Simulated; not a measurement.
The input, for the program:

```yaml
crystal:
  periodic: [false, false, false]
  atoms:
    - {symbol: B, position_ang: [0.000000, 0.000000, 1.495261]}
    - {symbol: B, position_ang: [0.000000, 0.000000, -2.004992]}
    - {symbol: H, position_ang: [0.000000, 2.033634, 2.733644]}
    - {symbol: H, position_ang: [0.000000, -2.033634, 2.733644]}
basis:
  gaussian: {orbitals: 6-31G}
correlation: {active_space: {window: {electrons: 4, orbitals: 3}, states: [{multiplicity: 1, weights: [1, 1, 1]}, {multiplicity: 3, weights: [1]}]}}
output: {forces: true}
```

```sh
$ dft run in.yaml --threads 1 --pin off --events-out ev --progress --plain --max-ram 2393MiB
```

Problem. Roughly how long does this take on 1 thread of Intel Xeon Platinum 8488C, shared host, and how much host memory?

Solution. 0.57 s wall and 0.14 GiB.

```
494 factors; integrals over basis functions are off by at most 9.8e-8 eV
mean field evaluation 1: about -1353.9701 eV, gradient 1.8e1 eV
mean field evaluation 2: about -1353.9712 eV, gradient 1.8e1 eV
mean field evaluation 4: about -1357.4899 eV, gradient 7.7e0 eV
mean field evaluation 8: about -1358.2361 eV, gradient 2.5e-1 eV
mean field evaluation 16: about -1347.0186 eV, gradient 2.2e1 eV
mean field evaluation 32: about -1358.2354 eV, gradient 8.1e-2 eV
mean field evaluation 64: about -1358.0384 eV, gradient 4.2e0 eV
mean field evaluation 96: about -1356.7479 eV, gradient 3.8e0 eV
mean field -1358.23549497 eV, -49.9142337951 hartree, gradient 6.4e-6 eV, S^2 0.000000; 10 other end points of the search recorded, 0 dependent functions left out
reference -1358.23549497 eV, -49.9142337951 hartree; 6, 6 occupied and 16, 16 virtual orbitals, 494 factors
state -1359.63636813 eV, -49.9657149341 hartree
state -1358.58019766 eV, -49.9269013852 hartree
state -1356.52775063 eV, -49.8514753480 hartree
state -1359.67004742 eV, -49.9669526253 hartree
the calculation of the forces begins
Total energy: -1358.60359096 eV, -49.9277610732 hartree
Atom 0 at     0.000000     0.000000     1.495261 Å, force    -0.000000     0.000000     1.630609 eV/Å
Atom 1 at     0.000000     0.000000    -2.004992 Å, force     0.000000    -0.000000     0.227586 eV/Å
Atom 2 at     0.000000     2.033634     2.733644 Å, force    -0.000000    -1.799873    -0.929098 eV/Å
Atom 3 at     0.000000    -2.033634     2.733644 Å, force     0.000000     1.799873    -0.929098 eV/Å
Dipole moment:    -0.000000     0.000000    -1.144754 e Å
```

Natural occupations, averaged over the states: 1.7500 1.5000 0.7500.

The total printed last is the weighted mean of the 4 states, 1.066 eV above the lowest of them, and is no single state's energy.

Forces (eV/Å):
```
B    0.000  0.000  1.631
B    0.000  0.000  0.228
H    0.000 -1.800 -0.929
H    0.000  1.800 -0.929
```
